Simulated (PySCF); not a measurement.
Gas-phase reaction: 2 C4H10 (isobutane) ⇌ C4H8 (1-butene) + 4 CH3

Computed with PySCF and rigid-rotor harmonic-oscillator thermochemistry at 1 bar. The comparison is the NASA 1993 polynomial table, which mixes measured and estimated data. † marks an energy on the PBE0/def2-TZVP geometry and frequencies. Open shells (unrestricted): CH3 (multiplicity 2); the rest are closed-shell singlets.

BLYP/def2-TZVP† gives ΔH°(298 K) = 749.5 kJ.

Q: What does ωB97M-V/def2-TZVP† give, and where does the table lie?

A: ωB97M-V/def2-TZVP†: 864.9 kJ. Table: 857.0 kJ.
